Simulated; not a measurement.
# C5H10O: which of these isomers lies lowest?

2 of its isomers, all singlets with charge 0: A = vinyl isopropyl ether `C=COC(C)C`; B = cyclopentanol `OC1CCCC1`.

Shapes, held fixed at every level: PBE0-D4/def2-TZVP. Flexible molecules stand in one conformer, not always the lowest. Programs: an electronic-structure code.

A:

```xyz
16

C     0.4271   -1.5086    1.7750
C     1.1019   -0.4023    1.4726
O     0.9693    0.4129    0.4141
C    -0.0280    0.1078   -0.5606
C     0.4018    0.7947   -1.8360
C    -1.3919    0.5682   -0.0857
H    -0.3804   -1.9086    1.1777
H     0.6992   -2.0463    2.6724
H     1.8969   -0.0407    2.1174
H    -0.0311   -0.9779   -0.7182
H     1.3838    0.4411   -2.1537
H    -0.3159    0.5937   -2.6340
H     0.4558    1.8753   -1.6845
H    -2.1580    0.2962   -0.8154
H    -1.6547    0.1176    0.8719
H    -1.3986    1.6545    0.0313
```

B:

```xyz
16

O     0.3934    2.0363    0.5155
C     0.3372    0.6825    0.9360
C     1.2664   -0.2272    0.1135
C     0.3667   -0.9777   -0.8917
C    -1.0253   -0.3577   -0.7334
C    -1.0489    0.0791    0.7271
H     0.1560    2.0749   -0.4151
H     0.6206    0.7134    1.9894
H     2.0282    0.3856   -0.3730
H     1.7960   -0.9272    0.7637
H     0.7377   -0.9183   -1.9166
H     0.3230   -2.0397   -0.6354
H    -1.1393    0.5129   -1.3907
H    -1.8310   -1.0466   -0.9934
H    -1.1634   -0.8002    1.3708
H    -1.8404    0.7875    0.9778
```

Electronic energies in kJ/mol, without zero-point or thermal terms.

```json
{"level": "PBE-D4/def2-TZVPP", "kind": "GGA", "B − A": "-67.3"}
{"level": "B3LYP-D4/def2-TZVPP", "kind": "global hybrid", "B − A": "-53.3"}
{"level": "r2SCAN0-D4/def2-TZVPP", "kind": "global hybrid", "B − A": "-77.8"}
{"level": "wB97M-V/def2-TZVPP", "kind": "range-separated hybrid", "B − A": "-73.8"}
{"level": "B2PLYP/def2-TZVPP", "kind": "double hybrid", "B − A": "-59.9"}
{"level": "MP2/def2-TZVPP", "kind": "perturbation theory", "B − A": "-83.9"}
{"level": "CCSD(T)/CBS estimate", "kind": "coupled cluster or CI", "B − A": "-74.3"}
```

The highest level, CCSD(T)/CBS estimate, puts B lowest of these. All levels agree on that. The B − A difference spans -83.9 to -53.3 kJ/mol over the levels. The CBS estimate extrapolates MP2 from def2-TZVPP and def2-QZVPP and adds CCSD(T) − MP2 in the triple-zeta set, cores frozen.

Timing: 14 of the runs behind this (inputs of 16 atoms) needed 2.8 s to 2.5 min of wall time each (median 5.8 s), on one NVIDIA H100 GPU, with 2 threads of AMD EPYC 7R13. Of these: B3LYP-D4/def2-TZVPP single point (2 runs), 2.8 to 2.9 s each; PBE-D4/def2-TZVPP single point (2 runs), 3.2 to 3.4 s each; r2SCAN0-D4/def2-TZVPP single point (2 runs), 3 to 6 s each; wB97M-V/def2-TZVPP single point (2 runs), 6 to 6.5 s each; CCSD(T)/def2-TZVPP single point (2 runs), 8.5 to 9.5 s each; PBE0-D4/def2-TZVP vibrational analysis (2 runs), 1.7 to 2.5 min each. This isn't a like-for-like benchmark. The hosts and some GPUs were shared, and the program was a development build.
